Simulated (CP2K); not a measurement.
# HF/3-21G run of H2O2 (hydrogen peroxide)

Aim: the vertical ionisation energy of H2O2 (hydrogen peroxide) at HF/3-21G, from 2 runs. 

The results are computed with CP2K 2026.2.

4 further runs of the same task are left out: 3 that didn't finish, 1 set aside as unsound or not needed.

### Step 1. The system as given

The species is H2O2 (4 atoms), meant as a singlet with charge 0. SMILES: `OO`. The shape is that of a PBE0-D4/def2-TZVP optimisation.

Bond lengths: O1–O2 1.426 Å, O1–H3 0.965 Å, O2–H4 0.965 Å. Angles: O1–O2–H4 101.1°, O2–O1–H3 101.1°.

### Step 2. A single-point energy at HF/3-21G

molecule.inp

```
&FORCE_EVAL
  METHOD QS
  &DFT
    BASIS_SET_FILE_NAME ./3_21g.basis
    POTENTIAL_FILE_NAME POTENTIAL
    &QS
      METHOD GAPW
      EPS_DEFAULT 1.0E-10
    &END QS
    &MGRID
      CUTOFF 280
      REL_CUTOFF 50
      NGRIDS 4
    &END MGRID
    &POISSON
      PERIODIC NONE
      POISSON_SOLVER MULTIPOLE
    &END POISSON
    &SCF
      SCF_GUESS ATOMIC
      EPS_SCF 1.0E-07
      MAX_SCF 80
      ADDED_MOS 5
      &DIAGONALIZATION
        ALGORITHM STANDARD
      &END DIAGONALIZATION
      &MIXING
        METHOD DIRECT_P_MIXING
        ALPHA 0.4
      &END MIXING
    &END SCF
    &XC
      &XC_FUNCTIONAL NONE
      &END XC_FUNCTIONAL
      &HF
        FRACTION 1
        &SCREENING
          EPS_SCHWARZ 1.0E-10
        &END SCREENING
        &MEMORY
          MAX_MEMORY 1050
        &END MEMORY
      &END HF
    &END XC
    &PRINT
      &MOMENTS
        PERIODIC F
        REFERENCE COM
        MAX_MOMENT 1
      &END MOMENTS
      &MO ON
        ENERGIES T
        OCCUPATION_NUMBERS T
        NDIGITS 6
        &EACH
          QS_SCF 0
        &END EACH
        ADD_LAST NUMERIC
      &END MO
      &LOWDIN ON
      &END LOWDIN
      &HIRSHFELD OFF
      &END HIRSHFELD
    &END PRINT
  &END DFT
  &SUBSYS
    &CELL
      ABC 7.7 9.1 8.2
      PERIODIC NONE
    &END CELL
    &COORD
      O      3.480550     4.042500     4.249350
      O      4.015650     5.352000     4.425650
      H      4.153750     3.506600     4.686150
      H      4.219450     5.593400     3.513850
    &END COORD
    &KIND O
      BASIS_SET 3-21G
      POTENTIAL ALL
      LEBEDEV_GRID 194
      RADIAL_GRID 100
    &END KIND
    &KIND H
      BASIS_SET 3-21G
      POTENTIAL ALL
      LEBEDEV_GRID 194
      RADIAL_GRID 100
    &END KIND
  &END SUBSYS
&END FORCE_EVAL

&GLOBAL
  PROJECT molecule
  RUN_TYPE ENERGY
  PRINT_LEVEL MEDIUM
&END GLOBAL
```

Command:

```bash
$ OMP_NUM_THREADS=1 cp2k.psmp -i molecule.inp > molecule.out 2>&1
```

Output, shortened:

```text
CP2K| version string:                                       CP2K version 2026.2
[...]
 GLOBAL| Method name                                                        CP2K
[...]
 GLOBAL| Run type                                                         ENERGY
[...]
 DFT| Spin restricted Kohn-Sham (RKS) calculation                            RKS
 DFT| Multiplicity                                                             1
[...]
 DFT| Charge                                                                   0
[...]
 QS| Method:                                                                GAPW
[...]
 QS| Density cutoff [a.u.]:                                                140.0
[...]
 QS| Relative density cutoff [a.u.]:                                        25.0
[...]
                             - Atoms:                                          4
[...]
                             - Spherical basis functions:                     22
[...]
 Number of electrons:                                                         18
[...]
     1 P_Mix/Diag. 0.40E+00    0.2     0.51210250      -149.9639163835 -1.50E+02
[...]
    16 DIIS/Diag.  0.11E-06    0.1     0.00000003      -149.9424868909  2.84E-14
  *** SCF run converged in    16 steps ***
[...]
  Overlap energy of the core charge distribution:               0.00000008864928
  Self energy of the core charge distribution:               -148.64118837347587
  Core Hamiltonian energy:                                    -11.39889206654208
  Hartree energy:                                              41.45025939991761
  Exchange-correlation energy:                                  0.00000000000000
  Hartree-Fock Exchange energy:                               -17.10524197949667
[...]
                     Mulliken Population Analysis
 #  Atom  Element  Kind  Atomic population                           Net charge
       1     O        1          8.410700                             -0.410700
       2     O        1          8.410738                             -0.410738
       3     H        2          0.589228                              0.410772
       4     H        2          0.589335                              0.410665
 # Total charge                             18.000000                  0.000000
[...]
  Dipole moment [Debye]
    X=  0.1924846E+01 Y= -0.6472232E+00 Z= -0.1042194E+01  Total=      2.2825638
 ENERGY| Total FORCE_EVAL ( QS ) energy [hartree]           -149.942486890947919
[...]
```

Wall time 2.3 s (1 thread of Arm Neoverse V2, shared host); peak memory 0.37 GiB.

### Step 3. The doublet cation

molecule.xyz

```xyz
4

O     -0.486800    -0.581100     0.030600
O      0.048300     0.728400     0.206900
H      0.186400    -1.117000     0.467400
H      0.252100     0.969800    -0.704900
```

mol.inp

```
&GLOBAL
    PROJECT_NAME mol
    RUN_TYPE ENERGY
    PRINT_LEVEL MEDIUM
&END GLOBAL
&FORCE_EVAL
    METHOD QS
    &DFT
        BASIS_SET_FILE_NAME ./3_21g.basis
        POTENTIAL_FILE_NAME POTENTIAL
        CHARGE 1
        MULTIPLICITY 2
        UKS T
        &QS
            METHOD GAPW
            EPS_DEFAULT 1.0E-10
        &END QS
        &MGRID
            CUTOFF 280
            REL_CUTOFF 50
            NGRIDS 4
        &END MGRID
        &POISSON
            PERIODIC NONE
            POISSON_SOLVER MULTIPOLE
        &END POISSON
        &SCF
            SCF_GUESS ATOMIC
            EPS_SCF 1.0E-06
            MAX_SCF 40
            &OT
                MINIMIZER DIIS
                PRECONDITIONER FULL_SINGLE_INVERSE
            &END OT
            &OUTER_SCF
                EPS_SCF 1.0E-06
                MAX_SCF 8
            &END OUTER_SCF
        &END SCF
        &XC
            &XC_FUNCTIONAL NONE
            &END XC_FUNCTIONAL
            &HF
                FRACTION 1
                &SCREENING
                    EPS_SCHWARZ 1.0E-10
                &END SCREENING
                &MEMORY
                    MAX_MEMORY 1050
                &END MEMORY
            &END HF
        &END XC
        &PRINT
            &MOMENTS
                PERIODIC F
                REFERENCE COM
                MAX_MOMENT 1
            &END MOMENTS
            &MO_CUBES
                NLUMO 3
                NHOMO -1
                WRITE_CUBE F
            &END MO_CUBES
            &LOWDIN ON
            &END LOWDIN
            &HIRSHFELD OFF
            &END HIRSHFELD
            &MO_MOLDEN ON
                NDIGITS 8
                NLUMO 3
            &END MO_MOLDEN
        &END PRINT
    &END DFT
    &SUBSYS
        &CELL
            ABC 7.7 9.1 8.2
            PERIODIC NONE
        &END CELL
        &TOPOLOGY
            COORD_FILE_NAME molecule.xyz
            COORD_FILE_FORMAT XYZ
            &CENTER_COORDINATES
            &END CENTER_COORDINATES
        &END TOPOLOGY
        &KIND O
            BASIS_SET 3-21G
            POTENTIAL ALL
            LEBEDEV_GRID 194
            RADIAL_GRID 100
        &END KIND
        &KIND H
            BASIS_SET 3-21G
            POTENTIAL ALL
            LEBEDEV_GRID 194
            RADIAL_GRID 100
        &END KIND
    &END SUBSYS
&END FORCE_EVAL
```

Command:

```bash
$ OMP_NUM_THREADS=1 cp2k.psmp -i mol.inp -o mol.out
```

Output, shortened:

```text
CP2K| version string:                                       CP2K version 2026.2
[...]
 GLOBAL| Method name                                                        CP2K
[...]
 GLOBAL| Run type                                                         ENERGY
[...]
 DFT| Spin unrestricted (spin-polarized) Kohn-Sham calculation               UKS
 DFT| Multiplicity                                                             2
[...]
 DFT| Charge                                                                   1
[...]
 QS| Method:                                                                GAPW
[...]
 QS| Density cutoff [a.u.]:                                                140.0
[...]
 QS| Relative density cutoff [a.u.]:                                        25.0
[...]
                             - Atoms:                                          4
[...]
                             - Spherical basis functions:                     22
[...]
 Number of electrons:                                                          9
[...]
     1 OT DIIS     0.80E-01    0.2     0.70598893      -145.1599981331 -1.45E+02
[...]
     6 OT DIIS     0.80E-01    0.2     0.00000087      -149.5582381541 -7.63E-11
  *** SCF run converged in     6 steps ***
[...]
  Overlap energy of the core charge distribution:               0.00000008864928
  Self energy of the core charge distribution:               -148.64118837347587
  Core Hamiltonian energy:                                    -12.07192107073616
  Hartree energy:                                              42.17397691802753
  Exchange-correlation energy:                                  0.00000000000000
  Hartree-Fock Exchange energy:                               -16.69575452468210
[...]
                     Mulliken Population Analysis
 #  Atom  Element  Kind  Atomic population (alpha,beta) Net charge  Spin moment
       1     O        1         4.548982     3.375913     0.075105     1.173069
       2     O        1         4.023572     4.156658    -0.180230    -0.133087
       3     H        2         0.188140     0.242686     0.569173    -0.054546
       4     H        2         0.239306     0.224742     0.535952     0.014563
 # Total charge and spin        9.000000     8.000000     1.000000     1.000000
[...]
 HOMO - LUMO gap [eV] :   16.075756
 ENERGY| Total FORCE_EVAL ( QS ) energy [hartree]           -149.558238154076946
[...]
```

Wall time 32 s (1 thread of Arm Neoverse V2, shared host); peak memory 0.39 GiB.

### Step 4. Results

Level: HF/3-21G.

| quantity | value |
| --- | --- |
| singlet H2O2: total energy | -149.94249 Eh |
| singlet H2O2: dipole moment | 2.28 D |
| singlet H2O2: HOMO energy | -12.55 eV |
| singlet H2O2: LUMO energy | 6.95 eV |
| singlet H2O2: HOMO–LUMO gap | 19.50 eV |
| doublet cation: total energy | -149.55824 Eh |
| doublet cation: HOMO energy (highest over α and β) | -23.92 eV |
| doublet cation: LUMO energy (lowest over α and β) | -7.84 eV |
| doublet cation: ⟨S²⟩ | 0.789 |
| vertical ionisation energy (to the doublet cation) | 10.456 eV |

What this shows: Removing an electron at fixed nuclei costs 10.46 eV (1009 kJ/mol). −ε(HOMO) before ionisation, 12.55 eV, is 2.09 eV above this ionisation energy.
